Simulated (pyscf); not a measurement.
# Routes from [HO–B–OH]•

Candidate steps break at most two bonds and form at most two. Each was searched with GFN2-xTB (tblite) first. PySCF, gas phase, ωB97X-D3(BJ)/def2-SVP geometries. Correlated levels are frozen-core, on RHF or UHF. ΔMP2 is the change of the MP2 total energy from the triple- to the quadruple-zeta basis. Energies: CCSD(T)/def2-TZVPP + ΔMP2(QZVPP), kcal/mol, from the reactant's lowest minimum found, doublet surface; ΔG‡ with ideal gas, 1 atm, RRHO with modes under 100 cm⁻¹ raised to 100, one conformer, R ln 2 for chiral ones without a mode under 150 cm⁻¹.

```tsv
products	type	ΔE‡	ΔE	ΔG‡ 298 K	ΔG‡ 900 K	ν‡ (cm⁻¹)
•O–BH–OH	hydrogen shift	33.2	+8.9	29.1	29.2	1798i
O=B–OH + H•	bond scission	41.8	+26.6	35.6	34.7	1779i
```

Row 2: On the reactant side the descent ends in a point that may be a rotor saddle (no frequency run), 4.9 kcal/mol over the lowest minimum found and 36.8 kcal/mol under the saddle at ωB97X-D3(BJ)/def2-TZVP. 

Plain bond fissions and candidates not yet searched are not listed, and one of them may be faster. Each barrier is that of the saddle found; lower ones may exist. The CCSD(T) − MP2 part came from the unnamed code, without density fitting, on the same reference.
